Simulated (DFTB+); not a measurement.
# C5H10 (2-methyl-2-butene) at DFTB2-Lennard-Jones UFF

Aim: the vertical electron affinity of C5H10 (2-methyl-2-butene) at DFTB2-Lennard-Jones UFF, from 2 runs. Input form: an ASE script.

Program for the calculation: DFTB+ 25.1.

6 further runs of the same task are left out: 2 that didn't finish, 4 set aside as unsound or not needed.

## 1. Starting point

C5H10: 15 atoms, total charge 0, spin state singlet. SMILES: `CC=C(C)C`. The coordinates come from a GFN2-xTB relaxation.

Bond lengths: C1–C2 1.495 Å, C2–C3 1.327 Å, C3–C4 1.502 Å, C3–C5 1.500 Å, C1–H6 1.090 Å, C1–H7 1.090 Å, C1–H8 1.085 Å, C2–H9 1.084 Å, C4–H10 1.090 Å, C4–H11 1.090 Å, C4–H12 1.087 Å, C5–H13 1.090 Å, C5–H14 1.090 Å, C5–H15 1.085 Å. Some angles: C1–C2–C3 128.5°, C2–C3–C4 121.0°, C2–C3–C5 125.6°, C4–C3–C5 113.4°, C1–C2–H9 113.5°, C3–C2–H9 118.1°, C2–C1–H6 109.8°, C2–C1–H7 109.8°, C2–C1–H8 112.7°, C3–C4–H10 110.3°.

## 2. Energy and forces at DFTB2-Lennard-Jones UFF

File geom.sdf:

```

     RDKit          3D

 15 14  0  0  0  0  0  0  0  0999 V2000
   -1.6302    0.1813    1.3358 C   0  0  0  0  0  0  0  0  0  0  0  0
   -0.3065   -0.3691    0.9131 C   0  0  0  0  0  0  0  0  0  0  0  0
    0.3781   -0.1128   -0.1943 C   0  0  0  0  0  0  0  0  0  0  0  0
    1.7072   -0.7645   -0.4508 C   0  0  0  0  0  0  0  0  0  0  0  0
   -0.0526    0.8155   -1.2910 C   0  0  0  0  0  0  0  0  0  0  0  0
   -2.3447   -0.6324    1.4633 H   0  0  0  0  0  0  0  0  0  0  0  0
   -1.5303    0.6842    2.2978 H   0  0  0  0  0  0  0  0  0  0  0  0
   -2.0383    0.8878    0.6199 H   0  0  0  0  0  0  0  0  0  0  0  0
    0.1201   -1.0642    1.6271 H   0  0  0  0  0  0  0  0  0  0  0  0
    1.6746   -1.3372   -1.3774 H   0  0  0  0  0  0  0  0  0  0  0  0
    2.4839   -0.0074   -0.5594 H   0  0  0  0  0  0  0  0  0  0  0  0
    1.9846   -1.4318    0.3609 H   0  0  0  0  0  0  0  0  0  0  0  0
    0.6867    1.6063   -1.4184 H   0  0  0  0  0  0  0  0  0  0  0  0
   -0.1171    0.2701   -2.2325 H   0  0  0  0  0  0  0  0  0  0  0  0
   -1.0155    1.2743   -1.0941 H   0  0  0  0  0  0  0  0  0  0  0  0
  2  1  1  0
  3  2  2  0
  4  3  1  0
  5  3  1  0
  6  1  1  0
  7  1  1  0
  8  1  1  0
  9  2  1  0
 10  4  1  0
 11  4  1  0
 12  4  1  0
 13  5  1  0
 14  5  1  0
 15  5  1  0
M  END
$$$$
```

File run.py:

```python
import json
import numpy as np
from ase.io import read
from ase.calculators.dftb import Dftb
from ase.units import kJ, mol as mol_
from ase.units import Debye

molecule = read("geom.sdf")
start = molecule.get_positions()

molecule.calc = Dftb(
    label="dftb",
    Hamiltonian_="DFTB",
    Hamiltonian_SCC="Yes",
    Hamiltonian_SlaterKosterFiles_="Type2FileNames",
    Hamiltonian_SlaterKosterFiles_Prefix='"slakos/"',
    Hamiltonian_SlaterKosterFiles_Separator='""',
    Hamiltonian_SlaterKosterFiles_Suffix='".spl"',
    Hamiltonian_SlaterKosterFiles_LowerCaseTypeName="Yes",
    Hamiltonian_MaxAngularMomentum_="",
    Hamiltonian_MaxAngularMomentum_C='"p"',
    Hamiltonian_MaxAngularMomentum_H='"s"',
    Hamiltonian_Charge=0,
    Hamiltonian_SCCTolerance=1e-07,
    Hamiltonian_MaxSCCIterations=250,
    Hamiltonian_Filling_="Fermi",
    Hamiltonian_SpinPolarisation_="Colinear",
    Hamiltonian_SpinPolarisation_UnpairedElectrons=0,
    Hamiltonian_SpinConstants_="",
    Hamiltonian_SpinConstants_ShellResolvedSpin="No",
    Hamiltonian_SpinConstants_C=-0.023,
    Hamiltonian_SpinConstants_H=-0.072,
    Hamiltonian_Dispersion_="LennardJones",
    Hamiltonian_Dispersion_Parameters="UFFParameters {}",
    ParserOptions_="",
    ParserOptions_ParserVersion=13,
    **{
        "Hamiltonian_Filling_Temperature [Kelvin]": 300,
    },
)
print(f"Energy: {molecule.get_potential_energy() / (kJ / mol_):.6f} kJ/mol")
print(f"Dipole: {np.linalg.norm(molecule.get_dipole_moment()) / Debye:.4f} D")
print("Charges:", np.round(molecule.get_charges(), 4))
print("Forces (eV/angstrom):")
for a, F in zip(molecule, molecule.get_forces()):
    print(f"{a.symbol:<2} {F[0]:11.6f} {F[1]:11.6f} {F[2]:11.6f}")
json.dump(dict(energy=molecule.get_potential_energy(), forces=molecule.get_forces().tolist(), dipole=molecule.get_dipole_moment().tolist(), charges=molecule.get_charges().tolist(),
               symbols=molecule.get_chemical_symbols(), start=start.tolist(), final=molecule.positions.tolist()), open("results.json", "w"))
```

Run with:

```
ASE_DFTB_COMMAND="dftb+ > PREFIX.out" python run.py
```

Log:

```text
Energy: -32273.099114 kJ/mol
Dipole: 0.2566 D
Charges: [-0.16   -0.1203  0.0175 -0.1795 -0.1758  0.061   0.0608  0.0604  0.0627
  0.0627  0.0627  0.0601  0.0625  0.0624  0.0629]
Forces (eV/angstrom):
C     0.528582   -0.181587   -0.240934
C    -1.073345    0.031358    1.030002
C     0.808440    0.345291   -1.375931
C    -0.414419    0.134287    0.209963
C     0.052507   -0.251244    0.358668
H    -0.323448   -0.237411    0.066841
H    -0.047807    0.206374    0.350160
H    -0.262881    0.285986   -0.196357
H     0.317943   -0.476167    0.464277
H     0.089846   -0.261270   -0.320719
H     0.364223    0.197030   -0.038871
H     0.201840   -0.271431    0.237392
H     0.196573    0.343799   -0.120808
H    -0.073761   -0.102449   -0.395915
H    -0.364293    0.237435   -0.027770
```

dftb.out:

```text
|  DFTB+ development version (commit: a23bfb2)

Reading input file 'dftb_in.hsd'
Parser version: 14

--------------------------------------------------------------------------------
***  Converting input from parser version 13 to parser version 14 ...
WARNING!
-> Keyword renamed to 'PrintForces'.
Path: dftbplusinput/Analysis/CalculateForces
Line: 6-6 (File: dftb_in.hsd)

***  Done.

Reading SK-files:
./slakos/cc.spl
./slakos/ch.spl
./slakos/hh.spl
Done.

Processed input in HSD format written to 'dftb_pin.hsd'

[... 36 lines left out ...]
***  Geometry step: 0

 iSCC Total electronic   Diff electronic      SCC error
    1   -0.12575109E+02    0.00000000E+00    0.48677105E+00
    2   -0.12577519E+02   -0.12575109E+02    0.53901930E-01
    3   -0.12578688E+02   -0.24099893E-02    0.35293716E-01
[... 7 lines of this table left out ...]
   11   -0.12579572E+02   -0.82067686E-12    0.27525043E-07

Total Energy:                      -12.2921742731 H         -334.4871 eV
Extrapolated to 0K:                -12.2921742731 H         -334.4871 eV
Total Mermin free energy:          -12.2921742731 H         -334.4871 eV
Force related energy:              -12.2921742731 H         -334.4871 eV

--------------------------------------------------------------------------------
--------------------------------------------------------------------------------
SCC                                    +       0.01 ( 80.4%)       0.02 ( 89.5%)
--------------------------------------------------------------------------------
Missing                                +       0.00 ( 19.6%)       0.00 ( 10.5%)
Total                                  =       0.01 (100.0%)       0.02 (100.0%)
--------------------------------------------------------------------------------
```

It took 0.49 s on 1 thread of Intel Xeon 6975P-C (Granite Rapids), shared host.

## 3. The doublet anion, same level

File molecule.sdf:

```

     RDKit          3D

 15 14  0  0  0  0  0  0  0  0999 V2000
   -1.6302    0.1813    1.3358 C   0  0  0  0  0  0  0  0  0  0  0  0
   -0.3065   -0.3691    0.9131 C   0  0  0  0  0  0  0  0  0  0  0  0
    0.3781   -0.1128   -0.1943 C   0  0  0  0  0  0  0  0  0  0  0  0
    1.7072   -0.7645   -0.4508 C   0  0  0  0  0  0  0  0  0  0  0  0
   -0.0526    0.8155   -1.2910 C   0  0  0  0  0  0  0  0  0  0  0  0
   -2.3447   -0.6324    1.4633 H   0  0  0  0  0  0  0  0  0  0  0  0
   -1.5303    0.6842    2.2978 H   0  0  0  0  0  0  0  0  0  0  0  0
   -2.0383    0.8878    0.6199 H   0  0  0  0  0  0  0  0  0  0  0  0
    0.1201   -1.0642    1.6271 H   0  0  0  0  0  0  0  0  0  0  0  0
    1.6746   -1.3372   -1.3774 H   0  0  0  0  0  0  0  0  0  0  0  0
    2.4839   -0.0074   -0.5594 H   0  0  0  0  0  0  0  0  0  0  0  0
    1.9846   -1.4318    0.3609 H   0  0  0  0  0  0  0  0  0  0  0  0
    0.6867    1.6063   -1.4184 H   0  0  0  0  0  0  0  0  0  0  0  0
   -0.1171    0.2701   -2.2325 H   0  0  0  0  0  0  0  0  0  0  0  0
   -1.0155    1.2743   -1.0941 H   0  0  0  0  0  0  0  0  0  0  0  0
  2  1  1  0
  3  2  2  0
  4  3  1  0
  5  3  1  0
  6  1  1  0
  7  1  1  0
  8  1  1  0
  9  2  1  0
 10  4  1  0
 11  4  1  0
 12  4  1  0
 13  5  1  0
 14  5  1  0
 15  5  1  0
M  END
$$$$
```

File job.py:

```python
# DFTB+ DFTB2 energy and gradient with ASE
import json
import numpy as np
from ase.io import read
from ase.calculators.dftb import Dftb
from ase.units import kJ, mol as mol_
from ase.units import Debye

mol = read("molecule.sdf")
start = mol.get_positions()

mol.calc = Dftb(
    label="dftb",
    Hamiltonian_="DFTB",
    Hamiltonian_SCC="Yes",
    Hamiltonian_SlaterKosterFiles_="Type2FileNames",
    Hamiltonian_SlaterKosterFiles_Prefix='"slakos/"',
    Hamiltonian_SlaterKosterFiles_Separator='""',
    Hamiltonian_SlaterKosterFiles_Suffix='".spl"',
    Hamiltonian_SlaterKosterFiles_LowerCaseTypeName="Yes",
    Hamiltonian_MaxAngularMomentum_="",
    Hamiltonian_MaxAngularMomentum_C='"p"',
    Hamiltonian_MaxAngularMomentum_H='"s"',
    Hamiltonian_Charge=-1,
    Hamiltonian_SCCTolerance=1e-07,
    Hamiltonian_MaxSCCIterations=250,
    Hamiltonian_Filling_="Fermi",
    Hamiltonian_SpinPolarisation_="Colinear",
    Hamiltonian_SpinPolarisation_UnpairedElectrons=1,
    Hamiltonian_SpinConstants_="",
    Hamiltonian_SpinConstants_ShellResolvedSpin="No",
    Hamiltonian_SpinConstants_C=-0.023,
    Hamiltonian_SpinConstants_H=-0.072,
    Hamiltonian_Dispersion_="LennardJones",
    Hamiltonian_Dispersion_Parameters="UFFParameters {}",
    ParserOptions_="",
    ParserOptions_ParserVersion=13,
    **{
        "Hamiltonian_Filling_Temperature [Kelvin]": 300,
    },
)
print(f"Potential energy: {mol.get_potential_energy() / (kJ / mol_):.6f} kJ/mol")
print(f"Dipole: {np.linalg.norm(mol.get_dipole_moment()) / Debye:.4f} D")
for a, q in zip(mol, mol.get_charges()):
    print(f"{a.symbol}{a.index + 1} {q:+.4f}")
print("Forces (eV/angstrom):")
for a, F in zip(mol, mol.get_forces()):
    print(f"{a.symbol:<2} {F[0]:11.6f} {F[1]:11.6f} {F[2]:11.6f}")
json.dump(dict(energy=mol.get_potential_energy(), forces=mol.get_forces().tolist(), dipole=mol.get_dipole_moment().tolist(), charges=mol.get_charges().tolist(),
               symbols=mol.get_chemical_symbols(), start=start.tolist(), final=mol.positions.tolist()), open("results.json", "w"))
```

Run with:

```
ASE_DFTB_COMMAND="dftb+ > PREFIX.out" python job.py
```

Log:

```text
Potential energy: -31960.097788 kJ/mol
Dipole: 1.3006 D
C1 -0.1089
C2 -0.3699
C3 -0.2326
C4 -0.1264
C5 -0.1250
H6 -0.0172
H7 -0.0169
H8 +0.0153
H9 -0.0021
H10 -0.0118
H11 -0.0120
H12 +0.0136
H13 -0.0121
H14 -0.0120
H15 +0.0178
Forces (eV/angstrom):
C     1.755315   -0.501303   -0.906303
C    -5.438427   -1.538061    8.015143
C     4.961182    1.954436   -8.207498
C    -1.637475    0.598990    0.668088
C     0.213090   -1.039570    1.479081
H    -1.171585   -0.530570    0.352983
H    -0.446412    0.611294    1.074258
H    -0.428395    0.408266   -0.230903
H     0.297523   -0.566685    0.626669
H     0.484851   -0.706235   -0.962117
H     1.185237    0.437221   -0.259383
H     0.328214   -0.392677    0.310515
H     0.535790    1.030889   -0.585379
H    -0.152646   -0.116594   -1.283488
H    -0.486262    0.350597   -0.091666
```

dftb.out:

```text
|  DFTB+ development version (commit: a23bfb2)

Reading input file 'dftb_in.hsd'
Parser version: 14

--------------------------------------------------------------------------------
***  Converting input from parser version 13 to parser version 14 ...
WARNING!
-> Keyword renamed to 'PrintForces'.
Path: dftbplusinput/Analysis/CalculateForces
Line: 6-6 (File: dftb_in.hsd)

***  Done.

Reading SK-files:
./slakos/cc.spl
./slakos/ch.spl
./slakos/hh.spl
Done.

Processed input in HSD format written to 'dftb_pin.hsd'

[... 2 lines left out ...]
WARNING!
-> Dipole printed for a charged system : origin dependent quantity
[... 36 lines left out ...]
 iSCC Total electronic   Diff electronic      SCC error
    1   -0.12449725E+02    0.00000000E+00    0.81077635E+00
    2   -0.12454618E+02   -0.12449725E+02    0.15381472E+00
    3   -0.12457949E+02   -0.48926336E-02    0.10367165E+00
[... 11 lines of this table left out ...]
   15   -0.12460356E+02   -0.76383344E-13    0.10269718E-07

Total Energy:                      -12.1729583643 H         -331.2431 eV
Extrapolated to 0K:                -12.1729583643 H         -331.2431 eV
Total Mermin free energy:          -12.1729583643 H         -331.2431 eV
Force related energy:              -12.1729583643 H         -331.2431 eV

--------------------------------------------------------------------------------
--------------------------------------------------------------------------------
SCC                                    +       0.01 ( 85.1%)       0.02 ( 92.0%)
--------------------------------------------------------------------------------
Missing                                +       0.00 ( 14.9%)       0.00 (  8.0%)
Total                                  =       0.01 (100.0%)       0.03 (100.0%)
--------------------------------------------------------------------------------
```

It took 0.5 s on 1 thread of Intel Xeon 6975P-C (Granite Rapids), shared host.

## 4. Summary of results

At DFTB2-Lennard-Jones UFF:

| quantity | value |
| --- | --- |
| singlet C5H10: total energy | -12.29217 Eh |
| singlet C5H10: dipole moment | 0.26 D |
| singlet C5H10: largest force on an atom | 1.633 eV/Å |
| doublet anion: total energy | -12.17296 Eh |
| doublet anion: largest force on an atom | 9.807 eV/Å |
| vertical electron affinity (to the doublet anion) | -3.244 eV |

The anion lies 3.24 eV (75 kcal/mol) above the neutral: the electron isn't bound at this level. The largest force (singlet C5H10) is 1.63 eV/Å: the shape isn't a stationary point for this species at this level. The dipole (singlet C5H10) comes from point charges on the atoms alone, without atomic dipoles, so it is partial. Mulliken charges (singlet C5H10) run from -0.18 on C4 to +0.06 on H15.
